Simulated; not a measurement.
System: HgI2 (Cmc2₁, No. 36). Method: dielectric-dependent PBEsol hybrid (PAW).

Numerical settings: plane-wave cutoff 460 eV, 6×6×2 k mesh (along the axes of the cell as run), Fermi–Dirac smearing 0.01 eV, scalar-relativistic PAW data made under PBE.

Cell (relaxed with PBEsol):

```
CELL_PARAMETERS angstrom
      2.35074    -3.66325     0.00000
      2.35074     3.66325     0.00000
      0.00000     0.00000    13.45229
ATOMIC_POSITIONS crystal
  Hg 0.64928 0.35072 0.00087
  Hg 0.35072 0.64928 0.50087
  I  0.61957 0.38043 0.63372
  I  0.38043 0.61957 0.13372
  I  0.07997 0.92003 0.36870
  I  0.92003 0.07997 0.86870
```

**Question.** What does this level give for the band gap and smallest direct gap on the k points sampled?

**Answer.** 
- band gap: 2.85 eV
- smallest direct gap on the k points sampled: 3.07 eV

Note: the cell comes from a level without a dispersion term, which matters for the spacing of layers, chains or molecules; cell and atoms aren't relaxed at this level (largest force component 0.13 eV/Å, pressure -0.2 GPa); the cell has widely spaced layers and the level no dispersion term, so their spacing and the moduli can rest on weak binding.

Spin–orbit coupling is not included; with these elements it can move the gap by several tenths of an eV or more.

The computed numbers hold no vibrational or temperature effects.
